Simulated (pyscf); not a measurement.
# Four-centre exchange: HO–Bi(OH)–OH (SMILES [OH][Bi]([OH])[OH]) + HO–SiH₃ (SMILES O[SiH3]) → HO–Bi(OH)–O–SiH₃ (SMILES [OH][Bi]([OH])[O][SiH3]) + H₂O (SMILES O)

Gas phase, singlet surface, charge 0. Bonds broken: Bi1–O2, O8–H10. Bonds formed: Bi1–O8, O2–H10. Optimised with ωB97X-D3(BJ)/def2-SVP in PySCF.

Transition state (Å):

```xyz
13

Bi    -1.5785    -0.6604    -0.5325
O     -1.2936    -1.1586     1.6412
O     -0.1680    -2.2162    -0.5960
O     -0.1945     0.5219    -1.5856
H     -0.4994    -1.7100     1.7042
H      0.3541    -2.1910    -1.4085
H      0.7211     0.2796    -1.3927
O     -1.2507     1.0572     1.0312
Si    -0.1772     2.3215     0.8231
H     -1.1415     0.0835     1.6654
H     -0.1589     3.1216     2.0847
H      1.2184     1.8401     0.5906
H     -0.6217     3.1969    -0.2908
```

One imaginary mode, 852i cm⁻¹; descent along it reached the two sides named, in the forms told below.

```csv
bond,change,reactant side (Å),saddle,product side
Bi1–O2,breaks,2.098,2.248,2.6
O8–H10,breaks,0.980,1.167,2.070
Bi1–O8,forms,2.6,2.346,2.108
O2–H10,forms,1.835,1.252,0.974
```

Electronic energies relative to the separated reactants (kcal/mol):

```json
[
 {"level": "ωB97X-D3(BJ)/def2-TZVP", "barrier": "-0.3", "reaction energy": "-6.0", "reverse barrier": "5.7"},
 {"level": "PBE/def2-TZVP", "barrier": "0.7", "reaction energy": "-1.6", "reverse barrier": "2.3"},
 {"level": "r²SCAN/def2-TZVP", "barrier": "-0.8", "reaction energy": "-3.2", "reverse barrier": "2.4"},
 {"level": "B3LYP-D3(BJ)/def2-TZVP", "barrier": "0.3", "reaction energy": "-4.1", "reverse barrier": "4.4"},
 {"level": "PBE0-D3(BJ)/def2-TZVP", "barrier": "0.0", "reaction energy": "-3.9", "reverse barrier": "3.9"},
 {"level": "M06-2X/def2-TZVP", "barrier": "-0.1", "reaction energy": "-4.5", "reverse barrier": "4.5"},
 {"level": "ωB97M-D3(BJ)/def2-TZVP", "barrier": "2.4", "reaction energy": "-3.8", "reverse barrier": "6.2"},
 {"level": "HF/def2-TZVP", "barrier": "18.7", "reaction energy": "-3.0", "reverse barrier": "21.7"}
]
```

With ωB97M-D3(BJ)/def2-TZVP energies and thermal terms (ideal gas, 1 atm, RRHO with modes under 100 cm⁻¹ raised to 100, one conformer, R ln 2 for chiral ones without a mode under 150 cm⁻¹), in kcal/mol:

```tsv
T (K)	ΔH‡	ΔG‡	ΔH	ΔG
298	1.4	14.2	-3.5	-2.5
600	1.5	27.1	-3.3	-1.7
900	2.1	39.8	-3.4	-0.8
1200	2.8	52.2	-3.5	0.0
```

On the reactant side the descent ends in a bound adduct, 12.0 kcal/mol under the separated species and 11.6 kcal/mol under the saddle at ωB97X-D3(BJ)/def2-TZVP. On the product side the descent ends in an adduct with a Bi–O contact, 12.6 kcal/mol under the separated species and 18.3 kcal/mol under the saddle at ωB97X-D3(BJ)/def2-TZVP. At ωB97X-D3(BJ), r²SCAN and, barely, M06-2X (all def2-TZVP) the saddle lies under the separated reactants, which points to a path from their complex (located at ωB97X-D3(BJ) alone). What is counted as broken (Bi–O) persists as a longer contact in the product adduct; parting that adduct is a step of its own. One saddle was located; it need not be the lowest between these sides. Elements past Kr carry the def2 core potentials, without spin-orbit coupling.
